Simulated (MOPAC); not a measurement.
# C3H4F2 (SMILES C=CC(F)F) at PM7

Aim: the adiabatic ionisation energy of C3H4F2 at PM7, from 2 runs. 

Program for the calculation: MOPAC 23.2.5.

1 further run of the same task is left out (set aside as unsound or not needed).

### Step 1. The system as given

C3H4F2: 9 atoms, total charge 0, spin state singlet. As SMILES, `C=CC(F)F`. All atoms were displaced at random from a relaxed shape. The run starts from this shape.

Bond lengths: C1–C2 1.318 Å, C2–C3 1.501 Å, C3–F4 1.350 Å, C3–F5 1.372 Å, C1–H6 1.055 Å, C1–H7 1.104 Å, C2–H8 1.078 Å, C3–H9 1.069 Å. Some angles: C1–C2–C3 122.3°, C2–C3–F4 111.3°, C2–C3–F5 109.1°, F4–C3–F5 106.9°, C1–C2–H8 123.8°, C3–C2–H8 113.9°, C2–C1–H6 123.4°, C2–C1–H7 119.0°, C2–C3–H9 114.2°, F4–C3–H9 107.6°.

### Step 2. A structure relaxation at PM7

run.mop

```
pm7 disp gnorm=0.02 gradients bonds cycles=300 aux(precision=6) t=10m threads=1
C3H4F2, PM7

C     -0.545735    -0.511820    -1.162907
C      0.236025    -0.544393    -0.102484
C      0.243074     0.551997     0.922367
F     -0.470773     1.618305     0.504233
F      1.532394     0.983075     1.108765
H     -1.168742     0.306047    -1.400078
H     -0.518164    -1.355086    -1.874841
H      0.882706    -1.371910     0.140077
H     -0.138598     0.261722     1.877745
```

On the command line:

```console
$ mopac run.mop
```

run.out:

```text
MOPAC v23.2.5
PM7 CALCULATION RESULTS
[...]
 *  GNORM      - EXIT WHEN GRADIENT NORM DROPS BELOW 0.020
[...]
           Empirical Formula: C3 H4 F2  =     9 atoms
      MOLECULAR POINT GROUP   :   C1
[...]
 CYCLE:     1 TIME:   0.004 TIME LEFT: 10.00M  GRAD.:   128.889 HEAT: -82.59140
[...]
 CYCLE:    63 TIME:   0.004 TIME LEFT: 10.00M  GRAD.:     0.034 HEAT: -87.03383
[...]
     SCF FIELD WAS ACHIEVED
[...]
                              SUM =        -87.03383 KCAL/MOL = FINAL HEAT OF FORMATION
          TOTAL ENERGY            =      -1353.41391 EV
          ELECTRONIC ENERGY       =      -3663.30373 EV
          CORE-CORE REPULSION     =       2309.88982 EV
          COSMO AREA              =        106.78 SQUARE ANGSTROMS
          COSMO VOLUME            =         91.07 CUBIC ANGSTROMS
          GRADIENT NORM           =          0.03387          =       0.01129 PER ATOM
          IONIZATION POTENTIAL    =         11.210056 EV
          HOMO LUMO ENERGIES (EV) =        -11.210  0.204
          NO. OF FILLED LEVELS    =         15
          MOLECULAR WEIGHT        =         78.0614         POINT GROUP:  C1
[...]
                             CARTESIAN COORDINATES
   1    C       -0.668293843    -0.671467129    -1.083878673
   2    C        0.340229802    -0.423894074    -0.251742622
   3    C        0.212243352     0.567948311     0.871350811
   4    F       -0.217090547     1.758980250     0.407860562
   5    F        1.422470231     0.890073000     1.369940519
   6    H       -1.632659428    -0.183474952    -1.037419501
   7    H       -0.605495610    -1.386643484    -1.893419585
   8    H        1.304076234    -0.928265995    -0.332107236
   9    H       -0.463072386     0.212256787     1.708892866
           Empirical Formula: C3 H4 F2  =     9 atoms
      MOLECULAR POINT GROUP   :   C1
[...]
              NET ATOMIC CHARGES AND DIPOLE CONTRIBUTIONS
  ATOM NO.   TYPE          CHARGE      No. of ELECS.   s-Pop       p-Pop
    1          C          -0.248050        4.2480     1.09971     3.14834
    2          C          -0.226794        4.2268     1.09755     3.12924
    3          C           0.276087        3.7239     1.14459     2.57932
    4          F          -0.212334        7.2123     1.96921     5.24312
    5          F          -0.216201        7.2162     1.96903     5.24717
    6          H           0.153444        0.8466     0.84656
    7          H           0.152567        0.8474     0.84743
    8          H           0.173594        0.8264     0.82641
    9          H           0.147688        0.8523     0.85231
 DIPOLE           X         Y         Z       TOTAL
 POINT-CHG.    -1.437    -2.478    -0.334     2.884
 HYBRID         0.164     0.322    -0.063     0.367
 SUM           -1.273    -2.156    -0.397     2.535
[...]
 * JOB ENDED NORMALLY *
[...]
```

Run time: 0.16 s. Hardware: 1 thread of Arm Neoverse N1, shared host.

The path in brief:

```
step  energy from the first frame kept (eV)  largest force (eV/Å)
   0                                 0.0000                3.4596
   3                                -0.1327                0.5766
   6                                -0.1688                0.5775
   9                                -0.1761                0.2371
  12                                -0.1784                0.0533
  15                                -0.1789                0.0175
  18                                -0.1790                0.0167
  21                                -0.1794                0.0493
  24                                -0.1823                0.0654
  27                                -0.1853                0.1940
  30                                -0.1869                0.1618
  33                                -0.1897                0.1141
  36                                -0.1911                0.0514
  39                                -0.1915                0.0581
  42                                -0.1921                0.0488
  45                                -0.1926                0.0172
  48                                -0.1926                0.0049
  51                                -0.1925                0.0780
  54                                -0.1926                0.0461
  57                                -0.1926                0.0045
  60                                -0.1926                0.0055
  62                                -0.1926                0.0008
```

After the run. Bond lengths: C1–C2 1.331 Å, C2–C3 1.504 Å, C3–F4 1.348 Å, C3–F5 1.348 Å, C1–H6 1.082 Å, C1–H7 1.082 Å, C2–H8 1.091 Å, C3–H9 1.133 Å. Some angles: C1–C2–C3 121.7°, C2–C3–F4 110.7°, C2–C3–F5 110.9°, F4–C3–F5 101.7°, C1–C2–H8 122.5°, C3–C2–H8 115.8°, C2–C1–H6 124.4°, C2–C1–H7 123.1°, C2–C3–H9 113.3°, F4–C3–H9 110.0°.

### Step 3. The doublet cation: a structure relaxation at PM7

c3h4f2.mop

```
PM7 DISP DOUBLET GNORM=0.05 UHF CHARGE=1 CYCLES=300 AUX(PRECISION=6) T=10M THREADS=1
C3H4F2, PM7

C -0.668294 1 -0.671467 1 -1.083879 1
C 0.340230 1 -0.423894 1 -0.251743 1
C 0.212243 1 0.567948 1 0.871351 1
F -0.217091 1 1.758980 1 0.407861 1
F 1.422470 1 0.890073 1 1.369941 1
H -1.632659 1 -0.183475 1 -1.037420 1
H -0.605496 1 -1.386643 1 -1.893420 1
H 1.304076 1 -0.928266 1 -0.332107 1
H -0.463072 1 0.212257 1 1.708893 1
```

On the command line:

```console
$ mopac c3h4f2.mop
```

c3h4f2.out:

```text
MOPAC v23.2.5
PM7 CALCULATION RESULTS
[...]
 *  GNORM      - EXIT WHEN GRADIENT NORM DROPS BELOW 0.050
[...]
           Empirical Formula: C3 H4 F2  =     9 atoms
      MOLECULAR POINT GROUP   :   C1
[...]
 CYCLE:     1 TIME:   0.004 TIME LEFT: 10.00M  GRAD.:   174.162 HEAT:  162.9955
[...]
 CYCLE:    43 TIME:   0.000 TIME LEFT: 10.00M  GRAD.:     0.040 HEAT:  151.8681
[...]
     SCF FIELD WAS ACHIEVED
[...]
                              SUM =        151.86807 KCAL/MOL = FINAL HEAT OF FORMATION
          TOTAL ENERGY            =      -1343.05382 EV
          ELECTRONIC ENERGY       =      -3643.58144 EV
          CORE-CORE REPULSION     =       2300.52762 EV
          COSMO AREA              =        106.58 SQUARE ANGSTROMS
          COSMO VOLUME            =         90.70 CUBIC ANGSTROMS
          GRADIENT NORM           =          0.03958          =       0.01319 PER ATOM
          IONIZATION POTENTIAL    =         17.464837 EV
          ALPHA SOMO LUMO (EV)    =        -17.465 -7.899
          BETA  SOMO LUMO (EV)    =        -18.914 -9.216
          NO. OF ALPHA ELECTRONS  =         15
          NO. OF BETA  ELECTRONS  =         14
          MOLECULAR WEIGHT        =         78.0614         POINT GROUP:  C1
[...]
                             CARTESIAN COORDINATES
   1    C       -0.629052414    -0.591245828    -1.151138221
   2    C        0.263420191    -0.524634408    -0.106430894
   3    C        0.247001187     0.587801671     0.922922858
   4    F       -0.307223575     1.692552281     0.407741778
   5    F        1.495545896     0.965639209     1.217530676
   6    H       -1.707317438    -0.363938456    -1.073290986
   7    H       -0.327074668    -0.878431436    -2.177303488
   8    H        1.039335599    -1.313588576     0.046215923
   9    H       -0.318340752     0.232453389     1.865071807
           Empirical Formula: C3 H4 F2  =     9 atoms
      MOLECULAR POINT GROUP   :   C1
[...]
              NET ATOMIC CHARGES AND DIPOLE CONTRIBUTIONS
  ATOM NO.   TYPE          CHARGE      No. of ELECS.   s-Pop       p-Pop
    1          C           0.028333        3.9717     1.17843     2.79324
    2          C           0.034957        3.9650     1.18672     2.77833
    3          C           0.204266        3.7957     1.15346     2.64228
    4          F          -0.129392        7.1294     1.97053     5.15886
    5          F          -0.096354        7.0964     1.97100     5.12535
    6          H           0.237476        0.7625     0.76252
    7          H           0.240845        0.7592     0.75916
    8          H           0.249977        0.7500     0.75002
    9          H           0.229892        0.7701     0.77011
 DIPOLE           X         Y         Z       TOTAL
 POINT-CHG.    -2.950    -6.416    -3.284     7.787
 HYBRID         0.108     0.051    -0.298     0.321
 SUM           -2.842    -6.365    -3.581     7.837
[...]
                    (S**2)  =    0.756637
[...]
 * JOB ENDED NORMALLY *
[...]
```

It took 0.16 s on 1 thread of Arm Neoverse N1, shared host.

Steps, from the record of the run:

```
step  energy from the first frame kept (eV)  largest force (eV/Å)
   0                                 0.0000                5.3361
   2                                -0.2198                1.2849
   4                                -0.2658                0.3650
   6                                -0.2732                0.2635
   8                                -0.2832                0.2328
  10                                -0.3064                0.4159
  12                                -0.3487                1.1418
  14                                -0.3811                0.4118
  16                                -0.4223                0.4091
  18                                -0.4656                0.2808
  20                                -0.4773                0.1322
  22                                -0.4802                0.0711
  24                                -0.4810                0.0310
  26                                -0.4813                0.0265
  28                                -0.4816                0.0289
  30                                -0.4818                0.0172
  32                                -0.4818                0.0114
  34                                -0.4820                0.0123
  36                                -0.4824                0.0254
  38                                -0.4825                0.0123
  40                                -0.4825                0.0083
  42                                -0.4825                0.0010
```

After the run. Bond lengths: C1–C2 1.376 Å, C2–C3 1.516 Å, C3–F4 1.339 Å, C3–F5 1.337 Å, C1–H6 1.105 Å, C1–H7 1.108 Å, C2–H8 1.117 Å, C3–H9 1.155 Å. Some angles: C1–C2–C3 123.0°, C2–C3–F4 110.4°, C2–C3–F5 110.3°, F4–C3–F5 103.8°, C1–C2–H8 121.3°, C3–C2–H8 115.7°, C2–C1–H6 124.7°, C2–C1–H7 122.6°, C2–C3–H9 109.5°, F4–C3–H9 111.4°.

### Step 4. Outcome

Level: PM7.

```
                                                               quantity           value
                                    run 1, PM7: total energy at the end    -49.73704 Eh
                                              run 1, PM7: dipole moment          2.53 D
                                                run 1, PM7: HOMO energy       -11.21 eV
                                                run 1, PM7: LUMO energy         0.20 eV
                                              run 1, PM7: HOMO–LUMO gap        11.41 eV
                                          run 1, PM7: dispersion energy    -1.17 kJ/mol
                                          run 1, PM7: heat of formation  -87.0 kcal/mol
                                doublet cation: total energy at the end    -49.35632 Eh
                             doublet cation: HOMO energy (over α and β)       -17.46 eV
                             doublet cation: LUMO energy (over α and β)        -9.22 eV
                                      doublet cation: dispersion energy    -1.20 kJ/mol
                                      doublet cation: heat of formation  151.9 kcal/mol
                                                   doublet cation: ⟨S²⟩           0.757
adiabatic ionisation energy (to the doublet cation, no zero-point term)       10.360 eV
```

What this shows: The adiabatic ionisation energy (to the doublet cation, no zero-point term) is 10.36 eV (239 kcal/mol). The optimisation (run 1, PM7) took 62 steps and changed the energy by -0.193 eV. The optimisation (doublet cation) took 42 steps and changed the energy by -0.483 eV.
